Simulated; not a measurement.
Rock-salt SrSe, treated with r²SCAN0 (plane waves, PAW).

From the output:

```
WARN output.stress: scf.exx.energy_threshold = 1e-6 eV is looser than the 2e-8 eV advised for a stress under a hybrid functional (1e-8 eV for each atom of the …
Crystal: 2 atoms, lattice volume = 61.404 Å³
Basis set: ecut = 520 eV, 1639 PW (Γ), exchange–correlation on 108×108×108 points (27 copies of the dense FFT grid, shifted against one another)
Bands: 17, of which v1, the nominal top of the filled ones, is band 13 counted from 1 (12 counted from 0)
Symmetry: 48 space group operations
Space group: Fm-3m (ITA 225), of the structure as read, at distance tolerance 3.9e-5 Å
k-points: 29 of 512
Functional: x = r2scan, c = r2scan; τ floored in thin density (d = 2e-4 eV/Å³), warm-up for x = 0.75 r2scan + 0.25 exact, c = r2scan; τ floored in thin density (d = 2e-4 eV/Å³)
SCF iter   1: F=—  HF=-9037.961707 eV  |F-HF|=—  |Δ(HF+E_count)|=         —  Δρ=3.88e-3  dr2=1.59e-2  dr2_τ=9.69e-3
SCF iter   2: F=—  HF=-9038.000481 eV  |F-HF|=—  |Δ(HF+E_count)|=   3.88e-2  Δρ=1.76e-3  dr2=8.67e-4  dr2_τ=3.71e-4
  ...
Crystal: 2 atoms, lattice volume = 61.404 Å³
Initial density: handed on by an earlier stage of this run
Functional: x = 0.75 r2scan + 0.25 exact, c = r2scan; τ floored in thin density (d = 2e-4 eV/Å³)
Crystal: 2 atoms, lattice volume = 61.404 Å³
SCF iter   6: F=—  HF=-9037.183174 eV  |F-HF|=—  |Δ(HF+E_count)|=  5.20e-10  Δρ=8.32e-8  dr2=4.86e-10  dr2_τ=7.55e-13
SCF iter   7: F=-9037.183174 eV  HF=-9037.183174 eV  |F-HF|=6.55e-11  |Δ(HF+E_count)|=   2.92e-9  Δρ=2.94e-7  dr2=1.19e-10  dr2_τ=1.79e-12
SCF 3 converged in 7 iterations: F = -9037.183174 eV  dr2 = 1.19e-10
Free energy (F): -9037.183174 eV
Internal energy: -9037.183174 eV  (E = F + TS)
E sigma→0 (E₀):  -9037.183174 eV
Fermi energy:    7.451500 eV
--- Forces (eV/Å), atoms counted from 1 ---
  atom   1  Sr    -0.00000000     0.00000000     0.00000000
  atom   2  Se    -0.00000000    -0.00000000    -0.00000000
--- Stress (GPa, compression-positive) ---
       -0.002231       0.000000      -0.000000
        0.000000      -0.002231       0.000000
        0.000000      -0.000000      -0.002231
  P = ⅓ Tr σ = -0.0022 GPa (-0.022 kbar)
```

### Question
Write an input file that could have produced this run (the log leaves some choices open).

### Answer
Several could match; the one computed here: 
Input:
```yaml
crystal:
  lattice:
    - [0.0, 3.1312796341, 3.1312796341]
    - [3.1312796341, 0.0, 3.1312796341]
    - [3.1312796341, 3.1312796341, 0.0]
  atoms:
    - { symbol: Sr, position: [0.0, 0.0, 0.0] }
    - { symbol: Se, position: [0.5, 0.5, 0.5] }
basis:
  ecutwfc: 520
  ecutrho_ratio: 4
  xc_grid: 3
kpoints:
  mp_grid: { grid: [8, 8, 8] }
hamiltonian:
  xc: r2scan0
  dispersion: none
  pseudopotentials: { kind: paw }
scf:
  occupations: { method: fermi_dirac, width: 0.01 }
  convergence: { dr2_threshold: 0.0000000002 }
output:
  forces: true
  stress: true
  eigenvalues: true
```

The PAW data were made under PBE.

Computing time: very roughly 4 core-minutes.
